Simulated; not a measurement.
The same path of C₂H₄N₂O₂ (10 atoms, charge 0, multiplicity 1) was run twice with different band settings. Lost on the way: C5–H10. Made: O6–H10.

These are results of an electronic-structure code, RKS LDA/def2-SVP, not measurements.

Relaxed end points:

```xyz
10
Properties=species:S:1:pos:R:3
N -0.728 -1.100 -0.071
C 0.170 -0.396 0.596
O 0.624 -0.907 1.730
N 0.648 0.777 0.218
C 0.185 1.298 -0.938
O -0.651 0.798 -1.705
H -1.056 -2.003 0.279
H -1.009 -0.580 -0.962
H 1.266 -0.232 2.052
H 0.634 2.295 -1.196
```

```xyz
10
Properties=species:S:1:pos:R:3
N -0.688 -1.002 -0.112
C 0.209 -0.402 0.663
O 0.525 -1.056 1.769
N 0.828 0.747 0.461
C 0.675 1.580 -0.577
O -0.308 1.130 -1.423
H -1.070 -1.917 0.142
H -0.944 -0.465 -0.959
H 1.199 -0.458 2.178
H -0.345 1.792 -2.139
```

Common settings: movable images 7; climbing image yes; optimiser quadratic models (default); start path through a guess of the saddle point; force threshold 0.03 eV/Å; iteration limit 60; end points relaxed.

| run | spring |
| --- | --- |
| 1 | 5.0 eV/Å² |
| 2 | 20.0 eV/Å² |

Problem. What does each run give, and how far can it be trusted?

Solution. Run 1: converged after 12 iterations, highest image 3.381 eV above the first end. Neighbouring images differ by up to 1.3 eV, so the band resolves the path poorly. A vibrational analysis at the climbing image gives one clearly imaginary mode, 1601i cm⁻¹: a first-order saddle point.
Run 2: converged after 12 iterations, highest image 3.381 eV above the first end. Neighbouring images differ by up to 1.3 eV, so the band resolves the path poorly. Another band between the same ends (7 images) ends at a top of the same energy, where a vibrational analysis finds 1 clearly imaginary mode.
The orbitals stay closed-shell, which can raise the energy where a bond breaks towards radicals; this wasn't checked here.

Wall time of the runs: LDA/def2-SVP relaxation (2 runs, 10 atoms), 22 to 46 s each; LDA/def2-SVP vibrational analysis, 81 s; LDA/def2-SVP path search (2 runs, 10 atoms), 2.7 min each. They ran on 2 threads of Arm Neoverse N1. Launch command: `dft run input.yaml --threads 2 --pin off --max-ram 3072MiB --backend cpu --events-out ev --progress --plain --runs-dir out`. Each time covers all that its run computed. The hosts were shared, and the program was a development build.
